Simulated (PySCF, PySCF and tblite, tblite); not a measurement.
# C₃H₆O: a scan of ring puckering, part 2 of 4

PySCF and tblite. Atoms count from 0. The steps go on from the part before.

## 11. Shieldings, coordinate held at -28.8: PBE0/pcSseg-1 in methanol

What the job is given:

```
{"job": {"kind": "nmr", "xc": "PBE0", "basis": "pcSseg-1", "solvent": "methanol", "every": 1, "grid": 0, "pop": false}, "charge": 0, "multiplicity": 1}
C     -0.117061     0.787194     0.240015
C     -0.916011    -0.382934    -0.331011
O      0.028746    -1.275458     0.268883
C      1.021262    -0.253343     0.136549
H     -0.043352     1.706923    -0.335798
H     -0.377066     0.988133     1.273028
H     -0.877522    -0.440265    -1.423653
H     -1.933778    -0.550089     0.024406
H      1.772802    -0.291424     0.925148
H      1.491525    -0.278605    -0.850718
```

The program printed:

```text
final grid: 8064 points
cycle   1  E = -192.7701527324  dE =  5.109e-01  |g| = 5.324e-01  |ddm| = 2.624e+00
cycle   2  E = -192.7154053857  dE =  5.475e-02  |g| = 7.762e-01  |ddm| = 8.668e-01
cycle   3  E = -192.8223290447  dE = -1.069e-01  |g| = 5.479e-02  |ddm| = 5.430e-01
cycle   4  E = -192.8228315797  dE = -5.025e-04  |g| = 2.260e-02  |ddm| = 4.468e-02
cycle   5  E = -192.8229483315  dE = -1.168e-04  |g| = 4.615e-03  |ddm| = 1.839e-02
cycle   6  E = -192.8229527950  dE = -4.463e-06  |g| = 3.266e-04  |ddm| = 3.272e-03
cycle   7  E = -192.8229528132  dE = -1.817e-08  |g| = 1.796e-04  |ddm| = 3.908e-04
cycle   8  E = -192.8229528206  dE = -7.479e-09  |g| = 2.232e-05  |ddm| = 1.378e-04
cycle   9  E = -192.8229528208  dE = -1.312e-10  |g| = 1.729e-06  |ddm| = 2.914e-05
converged SCF energy = -192.8229528208

GIAO shielding tensors (ppm)
atom      isotropic    diamagn.    paramagn.     s11        s22        s33       span
  0 C      153.559     248.713     -95.155    125.910    167.038    167.729     41.820
  1 C      111.776     247.744    -135.968     77.130     97.948    160.250     83.121
  2 O      290.753     398.491    -107.738    213.117    316.815    342.326    129.209
  3 C      110.823     247.904    -137.080     76.303     96.857    159.309     83.006
  4 H       29.597      29.561       0.036     25.299     27.268     36.224     10.925
  5 H       28.496      30.107      -1.611     26.547     27.278     31.662      5.114
  6 H       26.823      29.670      -2.847     24.117     25.930     30.420      6.303
  7 H       27.407      29.263      -1.856     24.566     24.832     32.824      8.257
  8 H       27.363      29.299      -1.935     24.547     24.810     32.734      8.187
  9 H       26.809      29.702      -2.893     24.063     25.922     30.443      6.380
```

Wall time 2.1 s (1 thread of Intel Xeon Platinum 8488C, shared host); peak memory 0.49 GiB.

Key values: HOMO -7.25 eV, LUMO 1.94 eV; dipole 2.36 D.

The input is unsound on purpose (integration grid far too coarse), so these values are not to be used.

## 12. Shieldings, coordinate held at -15.2: PBE0/pcSseg-1 in methanol

What the job is given:

```
{"job": {"kind": "nmr", "xc": "PBE0", "basis": "pcSseg-1", "solvent": "methanol", "every": 1, "grid": 0, "pop": false}, "charge": 0, "multiplicity": 1}
C     -0.101154     0.772256     0.200371
C     -0.944437    -0.394538    -0.319502
O      0.093746    -1.318305     0.018855
C      1.037809    -0.252638     0.156929
H     -0.010585     1.644525    -0.441365
H     -0.365405     1.073514     1.210061
H     -1.118888    -0.371289    -1.400504
H     -1.878217    -0.615424     0.200821
H      1.654849    -0.363325     1.050328
H      1.677637    -0.170829    -0.728049
```

The program printed:

```text
final grid: 8064 points
cycle   1  E = -192.7743646270  dE =  4.935e-01  |g| = 5.369e-01  |ddm| = 2.630e+00
cycle   2  E = -192.7215561179  dE =  5.281e-02  |g| = 7.735e-01  |ddm| = 8.710e-01
cycle   3  E = -192.8271985419  dE = -1.056e-01  |g| = 5.496e-02  |ddm| = 5.374e-01
cycle   4  E = -192.8277101380  dE = -5.116e-04  |g| = 2.214e-02  |ddm| = 4.439e-02
cycle   5  E = -192.8278222598  dE = -1.121e-04  |g| = 4.578e-03  |ddm| = 1.786e-02
cycle   6  E = -192.8278266759  dE = -4.416e-06  |g| = 3.030e-04  |ddm| = 3.127e-03
cycle   7  E = -192.8278266914  dE = -1.545e-08  |g| = 1.645e-04  |ddm| = 3.554e-04
cycle   8  E = -192.8278266976  dE = -6.216e-09  |g| = 2.234e-05  |ddm| = 1.235e-04
cycle   9  E = -192.8278266977  dE = -1.282e-10  |g| = 1.589e-06  |ddm| = 2.692e-05
converged SCF energy = -192.8278266977

GIAO shielding tensors (ppm)
atom      isotropic    diamagn.    paramagn.     s11        s22        s33       span
  0 C      160.570     248.920     -88.349    137.487    164.137    180.088     42.600
  1 C      112.213     246.665    -134.452     79.086     90.791    166.762     87.676
  2 O      316.867     398.211     -81.344    241.945    352.355    356.302    114.358
  3 C      112.082     246.687    -134.605     78.926     90.583    166.736     87.810
  4 H       29.308      29.588      -0.280     25.322     27.807     34.794      9.473
  5 H       28.434      29.838      -1.404     26.048     27.163     32.091      6.043
  6 H       26.521      29.372      -2.851     23.696     25.520     30.345      6.649
  7 H       27.018      29.121      -2.103     24.383     24.929     31.741      7.358
  8 H       27.015      29.131      -2.116     24.388     24.923     31.732      7.344
  9 H       26.516      29.354      -2.837     23.695     25.516     30.337      6.641
```

Run time: 2.1 s. Hardware: 1 thread of Intel Xeon Platinum 8488C, shared host; peak memory 0.49 GiB.

This run: HOMO -7.15 eV, LUMO 1.81 eV; dipole 2.47 D.

The input is unsound on purpose (integration grid far too coarse), so these values are not to be used.

## 13. Shieldings, coordinate held at -0: PBE0/pcSseg-1 in methanol

What the job is given:

```
{"job": {"kind": "nmr", "xc": "PBE0", "basis": "pcSseg-1", "solvent": "methanol", "every": 1, "grid": 0, "pop": false}, "charge": 0, "multiplicity": 1}
C     -0.088960     0.774633     0.158467
C     -0.956175    -0.397722    -0.309262
O      0.161547    -1.288440    -0.269947
C      1.045225    -0.253914     0.168889
H      0.026123     1.579742    -0.561879
H     -0.352512     1.183967     1.129829
H     -1.367405    -0.311344    -1.318957
H     -1.745599    -0.709487     0.380473
H      1.474281    -0.479191     1.149036
H      1.850396    -0.077730    -0.549932
```

The program printed:

```text
final grid: 8064 points
cycle   1  E = -192.7741356046  dE =  4.868e-01  |g| = 5.394e-01  |ddm| = 2.632e+00
cycle   2  E = -192.7221739308  dE =  5.196e-02  |g| = 7.726e-01  |ddm| = 8.730e-01
cycle   3  E = -192.8273067812  dE = -1.051e-01  |g| = 5.485e-02  |ddm| = 5.342e-01
cycle   4  E = -192.8278191173  dE = -5.123e-04  |g| = 2.178e-02  |ddm| = 4.401e-02
cycle   5  E = -192.8279275207  dE = -1.084e-04  |g| = 4.598e-03  |ddm| = 1.747e-02
cycle   6  E = -192.8279319943  dE = -4.474e-06  |g| = 3.076e-04  |ddm| = 3.074e-03
cycle   7  E = -192.8279320102  dE = -1.586e-08  |g| = 1.649e-04  |ddm| = 3.515e-04
cycle   8  E = -192.8279320164  dE = -6.244e-09  |g| = 2.125e-05  |ddm| = 1.209e-04
cycle   9  E = -192.8279320165  dE = -1.144e-10  |g| = 1.529e-06  |ddm| = 2.562e-05
converged SCF energy = -192.8279320165

GIAO shielding tensors (ppm)
atom      isotropic    diamagn.    paramagn.     s11        s22        s33       span
  0 C      163.707     248.996     -85.288    144.055    161.474    185.594     41.539
  1 C      112.278     245.901    -133.624     80.609     87.364    168.859     88.251
  2 O      328.233     398.161     -69.928    253.523    364.341    366.834    113.311
  3 C      112.281     245.898    -133.617     80.656     87.443    168.744     88.088
  4 H       28.819      29.690      -0.872     25.534     27.699     33.224      7.691
  5 H       28.820      29.677      -0.857     25.535     27.697     33.229      7.694
  6 H       26.637      29.131      -2.494     23.965     25.140     30.805      6.840
  7 H       26.641      29.130      -2.488     23.970     25.146     30.808      6.838
  8 H       26.648      29.125      -2.477     23.975     25.151     30.818      6.844
  9 H       26.645      29.133      -2.488     23.971     25.153     30.810      6.838
```

Run time: 2.1 s. Hardware: 1 thread of Intel Xeon Platinum 8488C, shared host; peak memory 0.49 GiB.

In short: HOMO -7.10 eV, LUMO 1.77 eV; dipole 2.52 D.

The input is unsound on purpose (integration grid far too coarse), so these values are not to be used.

## 14. Shieldings, coordinate held at 15.2: PBE0/pcSseg-1 in methanol

What the job is given:

```
{"job": {"kind": "nmr", "xc": "PBE0", "basis": "pcSseg-1", "solvent": "methanol", "every": 1, "grid": 0, "pop": false}, "charge": 0, "multiplicity": 1}
C     -0.081500     0.794339     0.115814
C     -0.947901    -0.396756    -0.300983
O      0.221018    -1.182646    -0.549372
C      1.034922    -0.254671     0.173432
H      0.057222     1.521455    -0.679324
H     -0.338335     1.297328     1.044351
H     -1.566139    -0.285207    -1.193696
H     -1.545593    -0.819843     0.513345
H      1.252801    -0.619054     1.183029
H      1.967531    -0.030706    -0.347901
```

The program printed:

```text
final grid: 8064 points
cycle   1  E = -192.7744461333  dE =  4.926e-01  |g| = 5.371e-01  |ddm| = 2.630e+00
cycle   2  E = -192.7216353135  dE =  5.281e-02  |g| = 7.736e-01  |ddm| = 8.701e-01
cycle   3  E = -192.8273011506  dE = -1.057e-01  |g| = 5.492e-02  |ddm| = 5.368e-01
cycle   4  E = -192.8278119073  dE = -5.108e-04  |g| = 2.213e-02  |ddm| = 4.437e-02
cycle   5  E = -192.8279239311  dE = -1.120e-04  |g| = 4.584e-03  |ddm| = 1.786e-02
cycle   6  E = -192.8279283593  dE = -4.428e-06  |g| = 3.052e-04  |ddm| = 3.132e-03
cycle   7  E = -192.8279283750  dE = -1.568e-08  |g| = 1.655e-04  |ddm| = 3.569e-04
cycle   8  E = -192.8279283813  dE = -6.292e-09  |g| = 2.219e-05  |ddm| = 1.240e-04
cycle   9  E = -192.8279283814  dE = -1.243e-10  |g| = 1.586e-06  |ddm| = 2.680e-05
converged SCF energy = -192.8279283814

GIAO shielding tensors (ppm)
atom      isotropic    diamagn.    paramagn.     s11        s22        s33       span
  0 C      160.431     248.766     -88.336    137.467    163.906    179.919     42.452
  1 C      112.273     246.691    -134.418     79.061     90.837    166.922     87.861
  2 O      316.863     398.226     -81.362    241.849    352.625    356.116    114.267
  3 C      112.110     246.763    -134.653     78.937     90.671    166.724     87.787
  4 H       28.439      29.828      -1.390     26.047     27.175     32.094      6.047
  5 H       29.310      29.572      -0.262     25.325     27.818     34.788      9.463
  6 H       27.013      29.111      -2.099     24.378     24.920     31.740      7.362
  7 H       26.516      29.364      -2.848     23.687     25.516     30.344      6.657
  8 H       26.513      29.368      -2.855     23.687     25.509     30.342      6.655
  9 H       27.008      29.120      -2.112     24.379     24.919     31.728      7.349
```

It took 2.1 s on 1 thread of Intel Xeon Platinum 8488C, shared host; peak memory 0.49 GiB.

In short: HOMO -7.15 eV, LUMO 1.80 eV; dipole 2.47 D.

The input is unsound on purpose (integration grid far too coarse), so these values are not to be used.

## 15. Shieldings, coordinate held at 28.8: PBE0/pcSseg-1 in methanol

What the job is given:

```
{"job": {"kind": "nmr", "xc": "PBE0", "basis": "pcSseg-1", "solvent": "methanol", "every": 1, "grid": 0, "pop": false}, "charge": 0, "multiplicity": 1}
C     -0.080634     0.824167     0.078656
C     -0.927354    -0.394963    -0.283139
O      0.260803    -1.034314    -0.761428
C      1.010129    -0.265979     0.184965
H      0.085232     1.468392    -0.777363
H     -0.336794     1.401413     0.964236
H     -1.690172    -0.295840    -1.056904
H     -1.333112    -0.914919     0.590896
H      1.037012    -0.752958     1.164257
H      2.017982    -0.037908    -0.162100
```

The program printed:

```text
final grid: 8064 points
cycle   1  E = -192.7698629819  dE =  5.099e-01  |g| = 5.319e-01  |ddm| = 2.624e+00
cycle   2  E = -192.7151642119  dE =  5.470e-02  |g| = 7.757e-01  |ddm| = 8.666e-01
cycle   3  E = -192.8219680048  dE = -1.068e-01  |g| = 5.475e-02  |ddm| = 5.429e-01
cycle   4  E = -192.8224698292  dE = -5.018e-04  |g| = 2.259e-02  |ddm| = 4.466e-02
cycle   5  E = -192.8225865309  dE = -1.167e-04  |g| = 4.616e-03  |ddm| = 1.839e-02
cycle   6  E = -192.8225909984  dE = -4.467e-06  |g| = 3.276e-04  |ddm| = 3.273e-03
cycle   7  E = -192.8225910167  dE = -1.828e-08  |g| = 1.800e-04  |ddm| = 3.916e-04
cycle   8  E = -192.8225910242  dE = -7.512e-09  |g| = 2.227e-05  |ddm| = 1.380e-04
cycle   9  E = -192.8225910243  dE = -1.285e-10  |g| = 1.732e-06  |ddm| = 2.917e-05
converged SCF energy = -192.8225910243

GIAO shielding tensors (ppm)
atom      isotropic    diamagn.    paramagn.     s11        s22        s33       span
  0 C      153.375     248.608     -95.233    125.781    166.848    167.496     41.715
  1 C      111.705     247.776    -136.071     77.162     97.898    160.056     82.894
  2 O      290.517     398.481    -107.964    212.636    316.628    342.288    129.651
  3 C      110.866     247.930    -137.064     76.391     96.821    159.385     82.994
  4 H       28.497      30.099      -1.602     26.551     27.284     31.656      5.105
  5 H       29.596      29.557       0.039     25.303     27.266     36.218     10.915
  6 H       27.400      29.239      -1.839     24.563     24.825     32.811      8.248
  7 H       26.823      29.695      -2.872     24.120     25.927     30.422      6.301
  8 H       26.812      29.706      -2.894     24.077     25.918     30.441      6.364
  9 H       27.363      29.288      -1.926     24.548     24.812     32.729      8.181
```

Run time: 2.1 s. Hardware: 1 thread of Intel Xeon Platinum 8488C, shared host; peak memory 0.49 GiB.

Key values: HOMO -7.25 eV, LUMO 1.95 eV; dipole 2.36 D.

The input is unsound on purpose (integration grid far too coarse), so these values are not to be used.

## 16. Couplings, coordinate held at -34.6: B3LYP/6-31G*+pcJ-1

What the job is given:

```
{"job": {"kind": "j", "xc": "B3LYP", "basis": {"default": "6-31G*", "H": "pcJ-1"}, "nuclei": ["H"], "every": 1, "pop": false}, "charge": 0, "multiplicity": 1}
C     -0.130705     0.797785     0.259345
C     -0.900900    -0.376481    -0.335176
O      0.002486    -1.238599     0.366826
C      1.014006    -0.257646     0.122226
H     -0.065039     1.734990    -0.290723
H     -0.383010     0.955984     1.299916
H     -0.787675    -0.470969    -1.419033
H     -1.941224    -0.531853    -0.042097
H      1.809597    -0.274629     0.867127
H      1.416635    -0.327499    -0.890608
```

The program printed:

```text
coarse grid: 8064 points
cycle   1  E = -193.0538374860  dE =  5.118e-01  |g| = 6.085e-01  |ddm| = 2.583e+00
cycle   2  E = -192.9186657046  dE =  1.352e-01  |g| = 1.032e+00  |ddm| = 1.478e+00
cycle   3  E = -193.1284176086  dE = -2.098e-01  |g| = 8.162e-02  |ddm| = 1.025e+00
cycle   4  E = -193.1295884104  dE = -1.171e-03  |g| = 3.920e-02  |ddm| = 8.825e-02
cycle   5  E = -193.1299582154  dE = -3.698e-04  |g| = 6.300e-03  |ddm| = 3.502e-02
cycle   6  E = -193.1299667422  dE = -8.527e-06  |g| = 8.277e-04  |ddm| = 5.479e-03
final grid: 77064 points
cycle   7  E = -193.0976325179  dE = -2.556e-05  |g| = 5.658e-03  |ddm| = 1.986e-02
cycle   8  E = -193.0976272766  dE =  5.241e-06  |g| = 7.553e-03  |ddm| = 9.852e-03
cycle   9  E = -193.0976401841  dE = -1.291e-05  |g| = 9.276e-04  |ddm| = 5.615e-03
cycle  10  E = -193.0976403468  dE = -1.628e-07  |g| = 2.174e-04  |ddm| = 9.343e-04
cycle  11  E = -193.0976403559  dE = -9.037e-09  |g| = 2.654e-05  |ddm| = 1.844e-04
cycle  12  E = -193.0976403560  dE = -1.407e-10  |g| = 9.905e-06  |ddm| = 3.189e-05
converged SCF energy = -193.0976403560

Indirect spin-spin couplings (Hz)
  i      j    bonds     total        FC       PSO       DSO        SD
  4 H    5 H    2     -7.008    -6.414     2.172    -2.766         -
  4 H    6 H    3      2.514     2.608     0.420    -0.514         -
  4 H    7 H    3     -0.229     0.371     1.253    -1.853         -
  4 H    8 H    3     -0.222     0.361     1.226    -1.809         -
  4 H    9 H    3      2.006     2.096     0.417    -0.508         -
  5 H    6 H    3      9.069    10.099     2.019    -3.049         -
  5 H    7 H    3      6.035     6.111     0.360    -0.435         -
  5 H    8 H    3      5.294     5.351     0.321    -0.378         -
  5 H    9 H    3      7.486     8.485     1.975    -2.974         -
  6 H    7 H    2     -3.957    -3.407     1.925    -2.474         -
  6 H    8 H    4     -1.254    -0.377     1.651    -2.528         -
  6 H    9 H    4      0.174    -0.274    -0.948     1.396         -
  7 H    8 H    4      6.405     7.214     1.740    -2.548         -
  7 H    9 H    4     -1.340    -0.470     1.652    -2.521         -
  8 H    9 H    2     -2.856    -2.264     1.972    -2.564         -
```

Wall time 4 s (1 thread of Intel Xeon Platinum 8488C, shared host); peak memory 0.51 GiB.

Key values: HOMO -6.70 eV, LUMO 1.62 eV; dipole 1.67 D.

## 17. Couplings, coordinate held at -7.7: B3LYP/6-31G*+pcJ-1

What the job is given:

```
{"job": {"kind": "j", "xc": "B3LYP", "basis": {"default": "6-31G*", "H": "pcJ-1"}, "nuclei": ["H"], "every": 1, "pop": false}, "charge": 0, "multiplicity": 1}
C     -0.094300     0.772089     0.179276
C     -0.952454    -0.395812    -0.314682
O      0.128743    -1.312301    -0.125400
C      1.044085    -0.252192     0.162963
H      0.008241     1.612431    -0.501609
H     -0.355137     1.128331     1.172087
H     -1.246891    -0.335794    -1.367246
H     -1.821618    -0.659432     0.292484
H      1.572538    -0.413856     1.105509
H      1.770820    -0.119227    -0.644687
```

The program printed:

```text
coarse grid: 8064 points
cycle   1  E = -193.0659578533  dE =  4.818e-01  |g| = 6.124e-01  |ddm| = 2.610e+00
cycle   2  E = -192.9495014650  dE =  1.165e-01  |g| = 9.934e-01  |ddm| = 1.399e+00
cycle   3  E = -193.1411395056  dE = -1.916e-01  |g| = 7.880e-02  |ddm| = 9.194e-01
cycle   4  E = -193.1422519186  dE = -1.112e-03  |g| = 3.627e-02  |ddm| = 8.424e-02
cycle   5  E = -193.1425685433  dE = -3.166e-04  |g| = 5.865e-03  |ddm| = 3.194e-02
cycle   6  E = -193.1425759259  dE = -7.383e-06  |g| = 4.276e-04  |ddm| = 4.644e-03
final grid: 77064 points
cycle   7  E = -193.1109362181  dE = -2.234e-05  |g| = 5.848e-03  |ddm| = 1.903e-02
cycle   8  E = -193.1109305760  dE =  5.642e-06  |g| = 7.830e-03  |ddm| = 1.014e-02
cycle   9  E = -193.1109444593  dE = -1.388e-05  |g| = 9.270e-04  |ddm| = 5.665e-03
cycle  10  E = -193.1109446230  dE = -1.637e-07  |g| = 1.776e-04  |ddm| = 8.836e-04
cycle  11  E = -193.1109446290  dE = -5.975e-09  |g| = 1.987e-05  |ddm| = 1.406e-04
cycle  12  E = -193.1109446291  dE = -8.197e-11  |g| = 4.899e-06  |ddm| = 2.206e-05
converged SCF energy = -193.1109446291

Indirect spin-spin couplings (Hz)
  i      j    bonds     total        FC       PSO       DSO        SD
  4 H    5 H    2    -11.430   -10.933     2.147    -2.644         -
  4 H    6 H    3      8.667     8.602     0.156    -0.092         -
  4 H    7 H    3      3.967     4.712     1.549    -2.295         -
  4 H    8 H    3      3.969     4.714     1.548    -2.293         -
  4 H    9 H    3      8.659     8.596     0.158    -0.095         -
  5 H    6 H    3      7.726     8.584     1.738    -2.596         -
  5 H    7 H    3      9.963     9.906     0.152    -0.095         -
  5 H    8 H    3      9.990     9.928     0.144    -0.082         -
  5 H    9 H    3      7.679     8.535     1.735    -2.592         -
  6 H    7 H    2     -6.162    -5.640     1.919    -2.441         -
  6 H    8 H    4     -0.921     0.020     1.773    -2.714         -
  6 H    9 H    4     -1.143    -0.832     0.523    -0.833         -
  7 H    8 H    4     -0.920    -0.340     1.106    -1.686         -
  7 H    9 H    4     -0.914     0.026     1.773    -2.714         -
  8 H    9 H    2     -6.155    -5.634     1.919    -2.440         -
```

Run time: 4 s. Hardware: 1 thread of Intel Xeon Platinum 8488C, shared host; peak memory 0.51 GiB.

In short: HOMO -6.59 eV, LUMO 1.39 eV; dipole 1.87 D.

[end of part 2 of 4]
